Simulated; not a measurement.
The input, for the program:

```yaml
crystal:
  periodic: [false, false, false]
  atoms:
    - {symbol: O, position_ang: [0.000000, -0.676845, 0.785054]}
    - {symbol: B, position_ang: [0.000000, 0.567200, 1.099112]}
    - {symbol: Si, position_ang: [0.000000, 0.118108, -0.941049]}
    - {symbol: H, position_ang: [0.000000, 1.369113, 1.971283]}
basis:
  gaussian: {orbitals: cc-pVDZ}
correlation: {active_space: {ras: {orbitals: [7, 0, 37], electrons: 14, max_holes: 2, max_particles: 2}, fixed_orbitals: true}}
scf: {lower_state_search: off}
```

```sh
$ dft run in.yaml --threads 1 --pin off --events-out ev --progress --plain --max-ram 2393MiB
```

Output:

```
these checks for a lower state are left out or cut short: stability, starts, cluster_reference, orbital_swaps, neighbouring_geometries, increment
487 factors; integrals over basis functions are off by at most 8.0e-4 eV
mean field evaluation 1: about -10583.1795 eV, gradient 3.4e1 eV
mean field evaluation 2: about -10583.1831 eV, gradient 3.4e1 eV
mean field evaluation 4: about -10585.9588 eV, gradient 2.6e0 eV
mean field evaluation 8: about -10585.9979 eV, gradient 2.1e-1 eV
mean field -10585.99838829 eV, -389.0282653224 hartree, gradient 3.3e-6 eV, S^2 0.000000; 0 other end points of the search recorded, 0 dependent functions left out
reference -10585.99838829 eV, -389.0282653224 hartree; 14, 14 occupied and 37, 37 virtual orbitals, 487 factors
state -10594.88453590 eV, -389.3548252238 hartree
Total energy: -10594.88453590 eV, -389.3548252238 hartree
Checks for a lower state left out: stability, starts, cluster_reference, orbital_swaps, neighbouring_geometries, increment
```

Natural occupations: 1.9874 1.9760 1.9732 1.9701 1.9616 1.9534 1.9500 0.0383 0.0336 0.0212 0.0199 0.0182 0.0133 0.0085 0.0082 0.0072 0.0060 0.0058 0.0052 0.0047 0.0045 0.0043 0.0038 0.0038.

Ran on 1 thread of Arm Neoverse V2, shared host: 1.3 s wall, 0.11 GiB peak host memory.
